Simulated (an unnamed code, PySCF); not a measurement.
System: acetone, C3H6O, charge 0, multiplicity 1. 
Structure (B3LYP-D3(BJ)/def2-TZVP (unnamed code) minimum search):
```xyz
10

O      0.0064     0.0008     1.3943
C      0.0009     0.0001     0.1856
C     -0.0052     1.2854    -0.6124
C     -0.0004    -1.2861    -0.6109
H      0.0027     2.1413     0.0581
H     -0.0022    -2.1412     0.0607
H     -0.8899     1.3263    -1.2530
H      0.8653     1.3241    -1.2721
H      0.8783    -1.3278    -1.2596
H     -0.8769    -1.3256    -1.2626
```


Wanted: enthalpy of formation at 298 K (from the atomisation energy, B3LYP-D3(BJ)/def2-TZVP harmonic zero-point and thermal terms from PySCF, and the atoms' enthalpies of formation in the G2/97 table; no spin-orbit terms, and no core term in the frozen-core levels), in kcal/mol. Valence correlation only, unless marked. Open shells are spin-unrestricted. Spin-orbit coupling is left out. No relativistic terms. The coupled-cluster limit lacks core correlation, which all-electron functionals hold. CBS marks a two-point X^-3 extrapolation of the correlation energy; Hartree-Fock from the larger set. The bracket is a focal-point correction in the basis named.

Measured: -51.6 kcal/mol (Active Thermochemical Tables 1.112 (ions: stationary electron), as tabulated in the package chemicals); it holds spin-orbit and relativistic effects, which these rows lack, and core correlation, which the frozen-core levels lack.

| level | program | enthalpy of formation at 298 K (kcal/mol) | error against measurement |
|---|---|---|---|
| RI-HF/aug-cc-pVTZ | unnamed code | 206.0 | 257.6 |
| PBE0/def2-TZVPD | unnamed code | -53.2 | -1.6 |
| TPSSh-D3(BJ)/def2-TZVPD | PySCF + dftd3 | -53.2 | -1.6 |
| LC-wPBE-D4/def2-TZVPD | unnamed code + dftd4 | -54.4 | -2.8 |
| wB97X/def2-TZVPD | unnamed code | -50.1 | 1.5 |
| B2PLYP-D3(BJ)/def2-TZVPD | unnamed code + dftd3 | -43.3 | 8.3 |
| RI-MP2/CBS(cc-pVTZ,cc-pVQZ)+[CCSD(T)-MP2]/cc-pVTZ | unnamed code | -50.9 | 0.7 |
